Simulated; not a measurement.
Input for the program: R-revPBE/def2-TZVPPD on NH3 (SMILES N). Files ending in .json are basis or fitting sets from the Basis Set Exchange.

Input:
```yaml
crystal:
  periodic: [false, false, false]
  atoms:
    - {symbol: N, position_ang: [-0.41246894, 0.18904168, 0.96084620]}
    - {symbol: H, position_ang: [-0.35981099, -0.69423092, 0.46676276]}
    - {symbol: H, position_ang: [-1.36152978, 0.53396089, 0.87454400]}
    - {symbol: H, position_ang: [0.19811306, 0.84359086, 0.48555377]}
basis:
  gaussian:
    orbitals: def2-TZVPPD.json
hamiltonian:
  xc: {name: revPBE}
scf: {lower_state_search: off}
```

The head of its log:

```
WARN dft: RAYON_NUM_THREADS=1 ignored (pool sized by the plan → 1); use --threads N
Functional definition: revPBE
these checks for a lower state are left out or cut short: stability, starts, cluster_reference, orbital_swaps, neighbouring_geometries, increment
integrals: 0.01 GiB planned
356 factors; their error is unknown
mean field: 0.15 GiB planned
mean field evaluation 1: about -1531.4911 eV, gradient 6.5e1 eV
mean field evaluation 2: about -1504.6077 eV, gradient 1.1e2 eV
```

Q: Predict the final total energy.

A: -56.5695 hartree.
